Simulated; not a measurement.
We consider fluorite CdF2, described by r²SCAN (PAW).

Settings: plane-wave cutoff 600 eV, 8×8×8 k mesh, scalar-relativistic PAW data made under PBE.

The cell has the measured lattice: a = b = c = 5.388 Å, α = β = γ = 90.00°.

**Question.** Predict the elastic constant C11, polycrystal shear modulus (Hill average), Voigt–Reuss–Hill bulk modulus, elastic constant C12 and elastic constant C44.

**Answer.** 
- elastic constant C11: 191 GPa
- polycrystal shear modulus (Hill average): 34.6 GPa
- Voigt–Reuss–Hill bulk modulus: 113 GPa
- elastic constant C12: 74.1 GPa
- elastic constant C44: 24.0 GPa

Note: the cell is the measured one, not relaxed at this level, but its residual stress is only about 0.008 GPa, too small to matter for the stiffness.

Elastic constants are with the ions relaxed.

Computed values are for the static lattice.

Cost on a shared machine: very roughly 90 core-seconds.
